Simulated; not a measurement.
This script for a ladder of methods at one geometry of C2H4ClF, SMILES CC(F)Cl with the program's Python interface holds a mistake.

The script, `run_methods.py`:
```python
'''One geometry of C2H4ClF, method by method.'''

from pathlib import Path

import dft as az
from ase import Atoms
import numpy as np

BASIS_SET = 'cc-pVDZ'


def main() -> None:
    atoms = Atoms(['C', 'C', 'F', 'Cl', 'H', 'H', 'H', 'H'], positions=[
        [0.0477, 0.7429, -0.0517],
        [-0.0795, -0.7098, 0.1586],
        [0.9909, -1.1007, 0.8398],
        [-0.0539, -1.5625, -1.3909],
        [-0.8678, 1.1503, -0.6339],
        [0.0436, 1.3234, 0.8977],
        [0.9347, 1.0602, -0.6081],
        [-0.9236, -0.961, 0.7328],
    ])
    geometry = az.Crystal.molecule_from_ase(atoms)

    model = geometry.calculation().basis(gaussian=BASIS_SET).stress()

    print('functional    E (Ha)        dipole (D)   HOMO (eV)  LUMO (eV)')
    for name in ['pbe0', 'lda', 'r2scan0', 'hf']:
        summary = model.functional(name).forces().orbitals().run(runs_dir='runs').report
        lines = Path(summary['orbitals_path']).read_text().splitlines()
        field_of = lambda key: [line.split('=')[1].strip() for line in lines if line.startswith(key)]
        orbitals = [(27.211386 * float(e), s, float(n)) for e, s, n in zip(field_of('Ene='), field_of('Spin='), field_of('Occup='))]
        homo = max(e for e, _, n in orbitals if n > 0.5)
        lumo = min(e for e, _, n in orbitals if n < 0.5)
        dipole = 4.803205 * np.linalg.norm(summary['charge_distribution']['dipole_moment_e_ang'])
        print(f'{name:10s} {summary["free_energy_ev"] / 27.211386246:14.6f} {dipole:9.3f} {homo:11.3f} {lumo:10.3f}')


if __name__ == '__main__':
    main()
```

Output of `python run_methods.py`:
```text
functional    E (Ha)        dipole (D)   HOMO (eV)  LUMO (eV)
Traceback (most recent call last):
  File "run_methods.py", line 40, in <module>
    main()
    ~~~~^^
  File "run_methods.py", line 29, in main
    summary = model.functional(name).forces().orbitals().run(runs_dir='runs').report
              ~~~~~~~~~~~~~~~~~~~~~~~~~~~~~~~~~~~~~~~~~~~~~~^^^^^^^^^^^^^^^^^
  ...
dft.RefusalError: invalid value for `basis.gaussian`: such a run doesn't read output.stress; remove what it names
```
(Library frames cut from the traceback.)

Why does it end like this?

The fault: a molecule has no stress. Mended:

```diff
--- before
+++ after
@@ -24,3 +24,3 @@
 
-    model = geometry.calculation().basis(gaussian=BASIS_SET).stress()
+    model = geometry.calculation().basis(gaussian=BASIS_SET)
```

With that change:

```console
$ python run_methods.py
functional    E (Ha)        dipole (D)   HOMO (eV)  LUMO (eV)
pbe0          -638.323987     2.081      -8.626      1.152
lda           -635.787732     1.990      -7.171     -0.106
r2scan0       -638.523054     2.167      -8.883      1.318
hf            -637.005761     2.324     -12.174      4.764
```

Reading the output:
- Total energies depend on the basis set; only differences at equal settings carry meaning.
- The geometry is a force-field or estimated start, not a minimum of this method, and the basis set is short of its limit. A lower total doesn't mark the better method: functionals have no common bound, and MP2 and coupled cluster aren't variational.
- Levels such as HOMO and LUMO are orbital energies: with these approximate functionals they aren't the ionisation energy and electron affinity, and their gap isn't the fundamental gap.
- For Al to Cl the sets with a tight d function, cc-pV(X+d)Z, are usual.
- Hardware and time: 11 s on 1 thread of Arm Neoverse V2, with other jobs on the host, peak memory 0.23 GiB.
